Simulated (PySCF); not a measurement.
Gas-phase reaction: 4 CH₃SiH = 2 Si₂H₅ + C₄H₆ (cyclic)

Energies from PySCF, thermal terms from the rigid-rotor harmonic-oscillator model, ideal gas at 1 bar. † marks an energy on the PBE0/def2-TZVP geometry and frequencies; other levels use their own. 6-31G* has spherical d functions here. Open shells (unrestricted): Si₂H₅ (multiplicity 2); the rest are closed-shell singlets. B3LYP is the form with VWN-RPA correlation. CH₃SiH, Si₂H₅: computed as isolated molecules; such fragments, hydroxides, amides, oligomers or adducts are transient or little studied in the gas.

B3LYP/6-31G* gives ΔH°(298 K) = -220 kJ.

**Question.** What do ωB97M-V/def2-TZVP†, HF/def2-TZVP†, BLYP/def2-TZVP† give?

**Answer.** ωB97M-V/def2-TZVP†: -186 kJ; HF/def2-TZVP†: -278 kJ; BLYP/def2-TZVP†: -187 kJ. For scale, ΔH°(298 K) is -220 kJ at this level, -186 kJ at ωB97M-V/def2-TZVP†, and runs from -310 to -186 kJ over the 20 levels computed († marks an energy on the PBE0/def2-TZVP geometry).
